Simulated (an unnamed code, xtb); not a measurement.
# Isomers of C3H6O2 in order of energy

6 gas-phase structures of C3H6O2, from a drawn sample of its isomers (lower ones may exist). Each was relaxed with GFN2-xTB; where two conformers were screened, the lower at r2SCAN-D4/def2-SVP is listed:

A. `COC(C)=O`, a singlet
B. `OC[C@@H]1CO1`, a singlet
C. `C1COCO1`, a singlet
D. `OC1COC1`, a singlet
E. `CO[C@@H]1CO1`, a singlet
F. `CCC(=O)O`, a singlet

Q: Make a reasoned guess at their ranking by r2SCAN-D4/def2-SVP single-point energy.

A: Calculated order at r2SCAN-D4/def2-SVP: F (0.0), A (7.8), C (36.8), D (52.7), B (53.4), E (55.7) kcal/mol. Less than 1 kcal/mol parts D and B, so the order within that pair means little.

Energies above the lowest of each column, in kcal/mol; the last columns are at B3LYP-D3(BJ)/def2-SVP geometries and were run for some of them only (a dash: not run or not comparable):

| structure | GFN2-xTB | HF/STO-3G | r2SCAN-D4/def2-SVP | B3LYP-D3(BJ)/def2-SVP | CCSD(T)/def2-SVP + ΔMP2/def2-TZVPP |
| --- | --- | --- | --- | --- | --- |
| F | 0.0 | 13.9 | 0.0 | 0.0 | 0.0 |
| A | 2.1 | 12.5 | 7.8 | 8.0 | 9.1 |
| C | 12.1 | 0.0 | 36.8 | 36.4 | 34.2 |
| D | 28.7 | 28.0 | 52.7 | – | – |
| B | 31.1 | 44.2 | 53.4 | – | – |
| E | 29.1 | 38.1 | 55.7 | – | – |

CCSD(T)/def2-SVP + ΔMP2/def2-TZVPP puts F lowest of those it was run on; HF/STO-3G picks C. Flexible structures stand in one conformer each, not always the lowest. Frequencies (B3LYP-D3(BJ)/def2-SVP) were run for A, C, F alone. The ΔMP2 step shifts differences by up to 4.6 kcal/mol, which makes them less sure. ΔMP2 is the change of the MP2 energy from the smaller to the larger basis.

Over these structures GFN2-xTB departs from r2SCAN-D4/def2-SVP by 9.6 kcal/mol on average once a common shift is removed. The r2SCAN-D4/def2-SVP energy: about 1 s on a shared host (unnamed code).

Hardware used for the timed runs behind this: 4 threads of Arm Neoverse V1. The machines were shared with other jobs. The unnamed code was a development build.
